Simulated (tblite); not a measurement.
C4H5S (doublet state).
Structure used (GFN2-xTB), in Å, numbered top down from 1:
```xyz
10
C4H5S angstrom
C     -1.4903    0.2449    0.2467
C     -0.3594    0.9444   -0.2841
C      0.8813    0.5946   -0.5782
C      1.4720   -0.6166   -0.0704
S      0.7046   -1.9183    0.5633
H     -2.0851    0.8560    0.9245
H     -1.1057   -0.6585    0.7838
H     -2.1285   -0.1231   -0.5572
H      1.5671    1.2846   -1.0497
H      2.5530   -0.6035   -0.0011
```

Computed with GFN2-xTB (tblite): harmonic, unscaled wavenumbers at the GFN2-xTB geometry, gas phase. Errors from tens to a few hundred cm⁻¹ against measured bands are possible. One conformer, not necessarily the lowest. Open shells enter through the occupations alone, without spin polarisation, and single modes of such species can be off by tens of per cent.

Harmonic wavenumbers (cm⁻¹): 177.5, 186.5, 244.9, 344.1, 380.5, 579.3, 691.6, 814.2, 851.4, 930.3, 1000.6, 1018.0, 1162.6, 1217.8, 1270.5, 1347.0, 1373.1, 1419.9, 1636.7, 2595.0, 2991.0, 3002.4, 3006.8, 3048.9.

A = 7092, B = 3288, C = 2285 MHz; mass 85.011 u (most abundant isotopes); point group C1, symmetry number 1; spin multiplicity 2.

Question: What is the zero-point energy?

Answer: Half the sum of the wavenumbers: 15645 cm⁻¹ = 187.16 kJ/mol.

Question: Entropy at 298.15 K, 1 bar (ideal gas, RRHO, classical rotation)?

Answer: Translation 164.26, rotation 109.63, vibration 42.97, spin (R ln 2) 5.76: S = 322.6 J/(mol K).

Question: And Cp and H(298.15 K) − H(0)?

Answer: Cp = 91.37 J/(mol K), of which vibrations give 58.11 (their classical limit is 24 R = 199.5); H(298.15 K) − H(0) = 17.77 kJ/mol without the zero-point energy, 7.85 from vibrations.

Question: Which modes carry the vibrational entropy at 298.15 K?

Answer: 177.5 cm⁻¹: 9.85; 186.5 cm⁻¹: 9.47; 244.9 cm⁻¹: 7.39; 344.1 cm⁻¹: 4.99; 380.5 cm⁻¹: 4.34; 579.3 cm⁻¹: 2.04 J/(mol K); the other 18 give 4.89 together.

Question: What must be added to the electronic energy to get the Gibbs energy at 298.15 K and 1 bar?

Answer: ZPE + [H(298.15 K) − H(0)] − T·S = 187.16 + 17.77 − 96.19 = 108.74 kJ/mol.

Question: How do the functions run with temperature in this model?

Answer: 
```json
{"T (K)": "150", "S (J/(mol K))": "271.8", "Cp (J/(mol K))": "60.3", "H − H(0) (kJ/mol)": "6.55", "G − H(0) (kJ/mol)": "-34.23", "ln q(vib)": "0.55"}
{"T (K)": "250", "S (J/(mol K))": "307.5", "Cp (J/(mol K))": "81.1", "H − H(0) (kJ/mol)": "13.61", "G − H(0) (kJ/mol)": "-63.25", "ln q(vib)": "1.50"}
{"T (K)": "400", "S (J/(mol K))": "352.4", "Cp (J/(mol K))": "111.9", "H − H(0) (kJ/mol)": "28.14", "G − H(0) (kJ/mol)": "-112.82", "ln q(vib)": "3.11"}
{"T (K)": "600", "S (J/(mol K))": "404.1", "Cp (J/(mol K))": "143.3", "H − H(0) (kJ/mol)": "53.86", "G − H(0) (kJ/mol)": "-188.61", "ln q(vib)": "5.38"}
{"T (K)": "900", "S (J/(mol K))": "468.3", "Cp (J/(mol K))": "172.9", "H − H(0) (kJ/mol)": "101.68", "G − H(0) (kJ/mol)": "-319.83", "ln q(vib)": "8.69"}
```

q(vib) and H(0) count from the zero-point level.

Hindered rotation and anharmonicity are outside this model. Other conformers, if any are populated, would add a mixing term that is left out. The structure is chiral; the term R ln 2 for an equal mix with its mirror image is left out.

Timing: the GFN2-xTB harmonic vibrations run behind this (10 atoms in its input) took 0.19 s (wall time) on one thread of Arm Neoverse V1. The host was shared with other jobs, which can slow a run.
